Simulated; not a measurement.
# CdCl2 (R-3m, No. 166)

The numbers are results of PBE (plane waves, PAW), not measurements.

Numerical settings: plane-wave cutoff 500 eV, scalar-relativistic PAW data made under PBE.

Cell (relaxed at this level):

```cif
data_Cd3Cl6
_chemical_formula_sum 'Cd3 Cl6'
_space_group_name_H-M_alt 'R-3m :H'
_space_group_IT_number 166
_space_group_name_Hall '-R 3 2"'
_cell_length_a 3.90737
_cell_length_b 3.90737
_cell_length_c 20.07090
_cell_angle_alpha 90.000
_cell_angle_beta 90.000
_cell_angle_gamma 120.000
loop_
_atom_site_label
_atom_site_type_symbol
_atom_site_symmetry_multiplicity
_atom_site_Wyckoff_symbol
_atom_site_fract_x
_atom_site_fract_y
_atom_site_fract_z
_atom_site_occupancy
Cd1 Cd 3 a 0.00000 0.00000 0.00000 1
Cl1 Cl 6 c 0.00000 0.00000 0.26187 1
```
(The calculation used a cell of 3 atoms; values per cell refer to that cell.)

- volume per atom = 29.49 Å³/atom
- lattice constant a = 3.907 Å
- c axis length = 20.071 Å

Note: the cell comes from a level without a dispersion term, which matters for the spacing of layers, chains or molecules; the volume lies 18 % above that of the published cell; the cell has widely spaced layers and the level no dispersion term, so their spacing and the moduli can rest on weak binding.

Static lattice: no zero-point or thermal effects.
